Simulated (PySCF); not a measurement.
## fumaronitrile: full NMR table

```
Formula                               : C4H2N2
SMILES                                : N#C/C=C/C#N
InChI                                 : InChI=1S/C4H2N2/c5-3-1-2-4-6/h1-2H/b2-1+
Point group of the computed structure : C2h
Degrees of unsaturation               : 5
Carbon signals                        : 2
Proton signals                        : 1
```

Molfile (atoms numbered from 1):
```
C4H2N2
     RDKit          3D

  8  7  0  0  0  0  0  0  0  0999 V2000
   -2.9278    0.1177    0.5488 N   0  0  0  0  0  0  0  0  0  0  0  0
   -1.8103   -0.1370    0.3741 C   0  0  0  0  0  0  0  0  0  0  0  0
   -0.4433   -0.4724    0.1604 C   0  0  0  0  0  0  0  0  0  0  0  0
    0.4775    0.4492   -0.1815 C   0  0  0  0  0  0  0  0  0  0  0  0
    1.8449    0.1156   -0.3951 C   0  0  0  0  0  0  0  0  0  0  0  0
    2.9634   -0.1355   -0.5695 N   0  0  0  0  0  0  0  0  0  0  0  0
   -0.1671   -1.5239    0.2866 H   0  0  0  0  0  0  0  0  0  0  0  0
    0.2008    1.5006   -0.3075 H   0  0  0  0  0  0  0  0  0  0  0  0
  1  2  3  0
  2  3  1  0
  3  4  2  0
  4  5  1  0
  5  6  3  0
  3  7  1  0
  4  8  1  0
M  END
```

PySCF 2.14.0 with density-fitted response routines calculation with geometry from PBE0-D3(BJ)/def2-SVP, shielding tensors at KT3/pcSseg-2 (GIAO) and J: B3LYP/pcJ-1; in vacuum, no relativistic terms, single conformer, averaged over atoms made equivalent by symmetry, fast rotation or ring inversion.

References, each an isolated molecule treated in the same way: TMS for 1H and 13C; 15N vs NH3.

| carbon | δC, type | δH (multiplicity, J in Hz) | HMBC from (abs. J ≥ 3 Hz) | span of the C tensor (ppm) |
| --- | --- | --- | --- | --- |
| C2/C5 | 113.8, C | – | H7/H8 | 324 |
| C3/C4 | 118.1, CH | 6.06 (s) | H7/H8 | 202 |

Other nuclei:
| atoms | nucleus | environment | δ (ppm) | σ (ppm) |
| --- | --- | --- | --- | --- |
| N1/N6 | 15N | nitrile nitrogen | 316.2 | -57.5 |

Selected couplings (Hz, signed; the shortest-range and largest first, 30 at most; isotopes 13C, 1H, 15N): 1J(C3,H7) 185.8, 1J(C2,C3) 96.3, 1J(N1,C2) -19.7, 2J(N1,C3) 4.6, 3J(N1,C4) -2.4, 3J(N1,H7) -1.9.

Carbon types of the structure: 2 × C, 2 × CH, which accounts for all hydrogens. δC 118.1: alkene CH; as expected for a trigonal carbon in a double bond. δC 113.8: nitrile carbon; C≡N carbons fall here, among the sp2 signals but without a proton. δH 6.06: hydrogen on an alkene CH; olefinic region.

Shifts are as computed, not scaled to solution data. Of 1211 compounds with measured shifts, 218 miss one by over three times the rms of a fit or turn the order of signals round; such compounds aren't used in these exercises. Experimental scales use liquid or dissolved standards, which lie at an offset from isolated NH3 (liquid NH3: subtract about 20 ppm). Unscaled 15N shifts of sp2 nitrogen come out 20 to 40 ppm too high even then.

Wall times with 8 atoms in the input: B3LYP/pcJ-1 indirect spin-spin coupling, 25 s; KT3/pcSseg-2 NMR shielding, 41 s. They ran on one thread of Intel Xeon Platinum 8259CL. The times give a sense of scale, and aren't a controlled comparison. The hosts were shared with other jobs.
